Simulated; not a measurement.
Mulliken charges of C4H3Cl (`ClC=C1C=C1`) from ωB97M-V/def2-TZVPP (PBE0-D4/def2-TZVP geometry).

| atom | x (Å) | y (Å) | z (Å) | charge (e) |
| --- | --- | --- | --- | --- |
| Cl1 | -1.794 | 0.904 | 1.792 | -0.109 |
| C2 | -0.542 | 1.135 | 0.614 | -0.161 |
| C3 | 0.017 | 0.112 | -0.003 | -0.037 |
| C4 | 0.939 | -0.466 | -0.931 | -0.104 |
| C5 | 0.168 | -1.286 | -0.259 | -0.083 |
| H6 | -0.273 | 2.164 | 0.438 | 0.104 |
| H7 | 1.717 | -0.324 | -1.663 | 0.193 |
| H8 | -0.140 | -2.296 | -0.044 | 0.198 |

By hand: the dipole of these point charges (1 e Å = 4.8032 D).

Σ q r = (0.446, -0.422, -0.460) e Å, of length 0.767 e Å = 3.68 D.

How does the dipole of the full density compare? (Estimate.)

Computed: (0.469, -0.362, -0.477) e Å, 3.65 D; the point charges give 1.01 times that, at 5° from its direction.

Point charges leave out the atoms' own dipoles, such as those of lone pairs, and Mulliken's split depends on the basis, so the close match here is no proof of good charges.

Wall times of runs on this molecule (8 atoms): PBE0-D4/def2-TZVPP single point, 2.6 s; B97M-V/def2-TZVPP single point, 8.5 s; PBE0-D4/def2-TZVP relaxation, 23 s; PBE0-D4/def2-TZVP vibrational analysis, 2 min. They ran on 2 threads of Arm Neoverse V2. The hosts were shared, and the program was a development build.
